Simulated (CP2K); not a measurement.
# Si2H5F (SMILES F[SiH2][SiH3]): a chain of runs, part 3 of 3

CP2K 2026.2. Earlier steps stand in the parts before.

## Step 7: Energy and forces at GFN1-xTB (run 6)

qs.inp

```
&FORCE_EVAL
    METHOD QS
    &DFT
        ! Quickstep
        &QS
            METHOD XTB
            EPS_DEFAULT 1.0E-10
            &XTB
                GFN_TYPE 1
                CHECK_ATOMIC_CHARGES F
            &END XTB
        &END QS
        &POISSON
            PERIODIC NONE
            POISSON_SOLVER ANALYTIC
        &END POISSON
        ! SCF settings
        &SCF
            SCF_GUESS ATOMIC
            EPS_SCF 1.0E-06
            MAX_SCF 80
            ADDED_MOS 2
            &DIAGONALIZATION
                ALGORITHM STANDARD
            &END DIAGONALIZATION
            &MIXING
                METHOD BROYDEN_MIXING
                ALPHA 0.2
                NBUFFER 8
            &END MIXING
            &SMEAR ON
                METHOD FERMI_DIRAC
                ELECTRONIC_TEMPERATURE [K] 300
            &END SMEAR
        &END SCF
        &PRINT
            &MOMENTS
                PERIODIC F
                REFERENCE COM
                MAX_MOMENT 1
            &END MOMENTS
            &MO ON
                ENERGIES T
                OCCUPATION_NUMBERS T
                NDIGITS 6
                &EACH
                    QS_SCF 0
                &END EACH
                ADD_LAST NUMERIC
            &END MO
            &HIRSHFELD OFF
            &END HIRSHFELD
        &END PRINT
    &END DFT
    ! atoms, cell and kinds
    &SUBSYS
        ! box in angstrom
        &CELL
            ABC 14.1 11.7 12
            PERIODIC NONE
        &END CELL
        &COORD
            SCALED T
            F    0.28260191   0.63717581   0.55523425
            Si   0.53788745   0.55063675   0.43298333
            Si   0.62362504   0.44873077   0.56748333
            H    0.52205057   0.48067094   0.33129167
            H    0.58761085   0.65778205   0.40114167
            H    0.63894418   0.51961966   0.66870833
            H    0.71739809   0.41797009   0.51902500
            H    0.57281652   0.34221795   0.59910000
        &END COORD
    &END SUBSYS
    &PRINT
        &FORCES ON
        &END FORCES
    &END PRINT
&END FORCE_EVAL

&GLOBAL
    PROJECT qs
    RUN_TYPE ENERGY_FORCE
    PRINT_LEVEL MEDIUM
&END GLOBAL
```

Run with:

```
$ OMP_NUM_THREADS=1 cp2k.psmp -i qs.inp > qs.out 2>&1
```

The program printed:

```text
CP2K| version string:                                       CP2K version 2026.2
 CP2K| Input file name                                                    qs.inp

 GLOBAL| Basis set file name                                           BASIS_SET
 GLOBAL| Potential file name                                           POTENTIAL
 GLOBAL| Coordinate file name                                      __STD_INPUT__
 GLOBAL| Method name                                                        CP2K
 GLOBAL| Project name                                                         qs
 GLOBAL| Run type                                                   ENERGY_FORCE
 GLOBAL| FFT library                                                       FFTW3
 GLOBAL| Diagonalization library                                       ScaLAPACK
 GLOBAL| Global print level                                               MEDIUM
 GLOBAL| Total number of message passing processes                             1
 GLOBAL| Number of threads for this process                                    1
 GLOBAL| CPU model name                                                  UNKNOWN

 CELL| Volume [angstrom^3]:                                          1979.640000
 CELL| Vector a [angstrom]:      14.100     0.000     0.000   |a| =    14.100000
 CELL| Vector b [angstrom]:       0.000    11.700     0.000   |b| =    11.700000
 CELL| Vector c [angstrom]:       0.000     0.000    12.000   |c| =    12.000000
 CELL| Angle (b,c), alpha [degree]:                                    90.000000
 CELL| Angle (a,c), beta  [degree]:                                    90.000000
 CELL| Angle (a,b), gamma [degree]:                                    90.000000
 CELL| Numerically orthorhombic:                                             YES
 CELL| Periodicity                                                          NONE

 GENERATE|  Preliminary Number of Bonds generated:                             0
 GENERATE|  Achieved consistency in connectivity generation.

 xTB| Parameter file                                             xTB1_parameters
 xTB| Basis expansion STO-NG                                                   6
 xTB| Basis expansion STO-NG for Hydrogen                                      4
 xTB| Repulsive pair potential accuracy                               0.1000E-09
 xTB| Repulsive enhancement factor                                      0.000000
 xTB| Halogen interaction potential                                            T
 xTB| Halogen interaction potential cutoff radius                         20.000
 xTB| Nonbonded interactions                                                   F
 xTB| vdW potential type:                                              DFTD3(BJ)
 xTB| D3 Dispersion: Parameter                                         dftd3.dat
 xTB| Huckel constants ks kp kd                        1.850     2.250     2.000
 xTB| Huckel constants ksp k2sh                                  2.080     2.850
 xTB| Mataga-Nishimoto exponent                                            2.000
 xTB| Repulsion potential exponent                                         1.500
 xTB| Coordination number scaling kcn(s) kcn(p) kc     0.006    -0.003    -0.005
 xTB| Electronegativity scaling                                           -0.007
 xTB| Halogen potential scaling kxr kx2                          1.300     0.440
 xTB| SCC mixer:                                                       AUTO
 xTB| tblite accuracy:                                                 1.000E+00
 xTB| tblite SCC mixer damping:                                            0.400
 xTB| tblite SCC mixer iterations:                                           250
 xTB| tblite SCC mixer memory:                                               250
 xTB| tblite SCC mixer solver:                                         GVD
 xTB| tblite SCC mixer omega0:                                         1.000E-02
 xTB| tblite SCC mixer min weight:                                     1.000E+00
 xTB| tblite SCC mixer max weight:                                     1.000E+05
 xTB| tblite SCC mixer weight factor:                                  1.000E-02

 vdW POTENTIAL|                                                   Pair Potential
 vdW POTENTIAL|          DFT-D3 (Version 3.1)
 vdW POTENTIAL|          Potential Form: S. Grimme et al, JCP 132: 154104 (2010)
 vdW POTENTIAL|          BJ Damping: S. Grimme et al, JCC 32: 1456 (2011)
 vdW POTENTIAL|          Cutoff Radius [Bohr]:                             15.00
 vdW POTENTIAL|          s6 Scaling Factor:                               1.0000
 vdW POTENTIAL|          a1 Damping Factor:                               0.6300
 vdW POTENTIAL|          s8 Scaling Factor:                               2.4000
 vdW POTENTIAL|          a2 Damping Factor:                               5.0000
 vdW POTENTIAL|          Cutoff for CN calculation:                   0.1000E-05

 ATOMIC KIND INFORMATION

  1. Atomic kind: F                                     Number of atoms:       1

     Orbital Basis Set                                           Fluorine_STO-6G

       Number of orbital shell sets:                                           2
       Number of orbital shells:                                               2
       Number of primitive Cartesian functions:                               12
       Number of Cartesian basis functions:                                    4
       Number of spherical basis functions:                                    4
       Norm type:                                                              2

[... 106 lines left out ...]
  Step     Update method      Time    Convergence         Total energy    Change
[... 2 lines left out ...]
 *** WARNING in qs_mo_occupation.F:754 :: Fermi-Dirac smearing includes ***
[... 4 lines left out ...]
 *** WARNING in qs_mo_occupation.F:754 :: Fermi-Dirac smearing includes ***
[... 11 lines left out ...]
 *** WARNING in qs_mo_occupation.F:754 :: Fermi-Dirac smearing includes ***
[... 48 lines left out ...]
    56 Broy./Diag. 0.20E+00    0.0     0.08944261       -11.5593069752 -6.12E-01
    57 Broy./Diag. 0.20E+00    0.0     0.04225499       -11.5459850968  1.33E-02
    58 Broy./Diag. 0.20E+00    0.0     0.04531370       -11.5386493552  7.34E-03
    59 Broy./Diag. 0.20E+00    0.0     0.01616774       -11.5310181078  7.63E-03
    60 Broy./Diag. 0.20E+00    0.0     0.82005459       -11.5180796089  1.29E-02
    61 Broy./Diag. 0.20E+00    0.0     0.84772016       -11.0178645184  5.00E-01
    62 Broy./Diag. 0.20E+00    0.0     0.36784647       -11.5423384443 -5.24E-01
    63 Broy./Diag. 0.20E+00    0.0     0.10181745       -11.4088410948  1.33E-01
    64 Broy./Diag. 0.20E+00    0.0     0.38196627       -11.4658939115 -5.71E-02
    65 Broy./Diag. 0.20E+00    0.0     0.50776816       -11.2293181812  2.37E-01
    66 Broy./Diag. 0.20E+00    0.0     0.03537679       -11.5447616573 -3.15E-01
    67 Broy./Diag. 0.20E+00    0.0     0.15442151       -11.5350680180  9.69E-03
    68 Broy./Diag. 0.20E+00    0.0     0.00154748       -11.4986457495  3.64E-02
    69 Broy./Diag. 0.20E+00    0.0     0.39042424       -11.4957389648  2.91E-03
    70 Broy./Diag. 0.20E+00    0.0     0.39727537       -11.2544294140  2.41E-01
    71 Broy./Diag. 0.20E+00    0.0     0.18647102       -11.5026820856 -2.48E-01
    72 Broy./Diag. 0.20E+00    0.0     0.07686678       -11.3973864799  1.05E-01
    73 Broy./Diag. 0.20E+00    0.0     0.18408866       -11.3513918709  4.60E-02
    74 Broy./Diag. 0.20E+00    0.0     0.07190836       -11.4657091393 -1.14E-01
    75 Broy./Diag. 0.20E+00    0.0     0.12865672       -11.4258950335  3.98E-02
    76 Broy./Diag. 0.20E+00    0.0     0.01225254       -11.4969517090 -7.11E-02
    77 Broy./Diag. 0.20E+00    0.0     0.34096094       -11.4972797774 -3.28E-04
    78 Broy./Diag. 0.20E+00    0.0     0.29832351       -11.2829963470  2.14E-01
    79 Broy./Diag. 0.20E+00    0.0     0.06471885       -11.4697313866 -1.87E-01
    80 Broy./Diag. 0.20E+00    0.0     0.13257650       -11.4319515299  3.78E-02

  Leaving inner SCF loop after reaching    80 steps.

  Core Hamiltonian energy:                                    -11.55812709716540
  Repulsive potential energy:                                   0.04615510236721
  Electronic energy:                                            0.08484833612260
  DFTB3 3rd order energy:                                      -0.00191593202862
  Dispersion energy:                                           -0.00209192377785
  Correction for halogen bonding:                               0.00000000000000
  Electronic entropic energy:                                  -0.00153187134591
  Fermi energy:                                                -0.37937534875924

  Total energy:                                               -11.43195152993053
  Total energy (extrapolated to T->0):                        -11.43118559425757

 *******************************************************************************
 *   ___                                                                       *
 *  /   \                                                                      *
 * [ABORT]                                                                     *
 *  \___/     SCF run NOT converged. To continue the calculation regardless,   *
 *    |             please set the keyword IGNORE_CONVERGENCE_FAILURE.         *
 *  O/|                                                                        *
 * /| |                                                                        *
 * / \                                                            qs_scf.F:702 *
 *******************************************************************************

 ===== Routine Calling Stack =====

            4 scf_env_do_scf
            3 qs_energies
            2 qs_forces
            1 CP2K

Program received signal SIGABRT: Process abort signal.

Backtrace for this error:
#0  0x47a0b4d9f957 in ???
#1  0x47a0d5654cac in __pthread_kill_implementation
#2  0x47a0d55fbfb7 in raise
#3  0x47a0d55e5d37 in abort
#4  0x47a0b5472d83 in ???
#5  0x47a0b5474297 in ???
#6  0x47a0b63499ab in ???
#7  0x47a0b6353c7b in ???
#8  0x47a0b61c555b in ???
#9  0x47a0b5054d13 in ???
#10  0x47a0b4e4a0cf in ???
#11  0x47a0b572745f in ???
#12  0x47a0b5729d0b in ???
#13  0x47a0b4e40db3 in ???
#14  0x47a0b4e3ef13 in ???
#15  0x47a0d55e6573 in __libc_start_call_main
#16  0x47a0d55e6657 in __libc_start_main_impl
#17  0x47a0b4e3f06f in ???
#18  0xffffffffffffffff in ???
```

Run time: 0.54 s. Hardware: 1 thread of Arm Neoverse N1, shared host; peak memory 0.15 GiB.

The iterations ended before the threshold was met.

## Step 8: Summary of results

What follows sums up all 3 parts.

| quantity | value |
| --- | --- |
| run 1, GFN1-xTB: total energy | -11.61905 Eh |
| run 1, GFN1-xTB: dipole moment (from atomic charges alone) | 1.22 D |
| run 1, GFN1-xTB: HOMO energy | -11.35 eV |
| run 1, GFN1-xTB: LUMO energy | -7.03 eV |
| run 1, GFN1-xTB: HOMO–LUMO gap | 4.32 eV |
| run 1, GFN1-xTB: dispersion energy | -5.53 kJ/mol |
| run 1, GFN1-xTB: largest force on an atom | 0.512 eV/Å |
| run 2, GFN1-xTB: total energy | -11.57359 Eh |
| run 2, GFN1-xTB: dipole moment (from atomic charges alone) | 3.08 D |
| run 2, GFN1-xTB: HOMO energy | -11.63 eV |
| run 2, GFN1-xTB: LUMO energy | -7.95 eV |
| run 2, GFN1-xTB: HOMO–LUMO gap | 3.68 eV |
| run 2, GFN1-xTB: dispersion energy | -5.50 kJ/mol |
| run 2, GFN1-xTB: largest force on an atom | 4.313 eV/Å |
| run 3, GFN1-xTB: total energy | -11.50813 Eh |
| run 3, GFN1-xTB: dipole moment (from atomic charges alone) | 5.13 D |
| run 3, GFN1-xTB: HOMO energy | -11.74 eV |
| run 3, GFN1-xTB: LUMO energy | -8.88 eV |
| run 3, GFN1-xTB: HOMO–LUMO gap | 2.86 eV |
| run 3, GFN1-xTB: dispersion energy | -6.00 kJ/mol |
| run 3, GFN1-xTB: largest force on an atom | 4.272 eV/Å |
| run 4, GFN1-xTB | no result (not converged) |
| run 5, GFN1-xTB | no result (not converged) |
| run 6, GFN1-xTB | no result (not converged) |

In words: The dipole (run 1, GFN1-xTB) comes from point charges on the atoms alone, without atomic dipoles, so it is partial. The dipole (run 2, GFN1-xTB) comes from point charges on the atoms alone, without atomic dipoles, so it is partial. The dipole (run 3, GFN1-xTB) comes from point charges on the atoms alone, without atomic dipoles, so it is partial. 3 of the 6 runs did not end normally.
